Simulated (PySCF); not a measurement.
Work out the structure from these simulated measurements.

Formula: C4H8S.

| Item | Value |
| --- | --- |
| Rotational structure | rotational constants A, B, C: 5.458, 3.543, 2.396 GHz [PBE0-D3(BJ)/def2-TZVP] |
| NMR, other nuclei | isotropic shieldings of nuclei other than C and H, by class: 648 (1 S) ppm [GIAO B97-2/pcSseg-2] |
| Dipole | 2.22 D [B97-2/pcSseg-2] |
| 13C NMR | chemical shifts (computed TMS as zero) by class: 43.2 (2 C), 24.6 (2 C) ppm [GIAO B97-2/pcSseg-2] |
| 1H NMR | chemical shifts (computed TMS as zero) by class: 2.39 (2 H), 1.42 (6 H) ppm [GIAO B97-2/pcSseg-2] |

Electronic properties: PySCF, gas phase, density fitting. Levels stand in brackets. Isolated species at its PBE0-D3(BJ)/def2-TZVP geometry, gas phase. Each NMR value is the plain mean over a class of atoms that symmetry, rotation or inversion makes alike.

**Question.** Propose a structure and show how it fits.

**Answer.** Numbering: `[CH3:1][C@@H:2]1[S:3][C@H:4]1[CH3:5]`. Its formula, C4H8S, gives 1 degree of unsaturation: 1 ring and 0 π bonds in the structure found. 4 carbons fall into 2 classes; from least to most shielded: ring sp3 carbon bound to sulfur [C2/C4] (43.2 ppm, 2 C), methyl carbon [C1/C5] (24.6 ppm, 2 C). Hydrogen classes from least to most shielded: 2 H on 2 like atoms (sp3 carbon bound to sulfur), C2/C4 (2.39 ppm), 6 H on 2 methyl carbons, C1/C5 (1.42 ppm, a mean of values up to 1.3 ppm apart in this geometry). The other shieldings belong to: 648 ppm, sulfide sulfur [S3]. The optimised geometry has point group C2 and is an asymmetric top. Structure: `C[C@@H]1S[C@H]1C` (trans-2,3-dimethylthiirane). Computed isomers that give other values at the same levels: `C=CSCC` (13C chemical shifts (computed TMS as zero) by class: 143.1 (1 C), 108.8 (1 C), 28.7 (1 C), 14.9 (1 C) ppm); `CC1(C)CS1` (smallest rotational constant: 3.035 GHz; this holds for the one conformer computed); `C[C@@H]1S[C@@H]1C` (rotational constant A: 4.455 GHz; this holds for the one conformer computed). The assignments are read from this structure; whether some other isomer fits the data as well wasn't checked. The mirror image fits equally.

Wall time of the runs with 13 atoms in the input: B97-2/pcSseg-2 NMR shielding (2 runs), 26 to 31 s each; PBE0-D3(BJ)/def2-TZVP geometry optimisation (3 runs), 28 s to 2.8 min each. They ran on one thread of Arm Neoverse V1 or Intel Xeon 6975P-C. Each time covers all that its run computed. The hosts were shared with other jobs, which can slow a run.
